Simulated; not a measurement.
Input file for the program: R-SVWN5/def2-TZVPPD on Si2H6 (SMILES [SiH3][SiH3]) with ghost functions. Files ending in .json are basis or fitting sets from the Basis Set Exchange.

Input:
```yaml
crystal:
  periodic: [false, false, false]
  atoms:
    - {symbol: Si, position_ang: [-0.40435750, 0.02341901, 3.73965642]}
    - {symbol: Si, position_ang: [0.09003902, 0.20658966, 6.02381931]}
    - {symbol: H, position_ang: [-1.22359343, -1.18193196, 3.47059347]}
    - {symbol: H, position_ang: [0.85448265, -0.09020750, 2.95726776]}
    - {symbol: H, position_ang: [-1.13737705, 1.21887156, 3.26003307]}
    - {symbol: H, position_ang: [-1.16265713, 0.32526510, 6.80853213]}
    - {symbol: H, position_ang: [0.92454111, 1.40702970, 6.27163736]}
    - {symbol: H, position_ang: [0.83025807, -0.99307805, 6.48415342]}
basis:
  gaussian:
    orbitals: def2-TZVPPD.json
    ghost_atoms:
      - {symbol: I, position_ang: [-0.61206319, -0.35477476, -0.57036527]}
      - {symbol: H, position_ang: [0.32422235, -0.25240651, 0.74339824]}
hamiltonian:
  xc: {name: SVWN5}
scf: {lower_state_search: off}
```

Problem. What total energy does the run end on?

Solution. -580.2099 hartree.
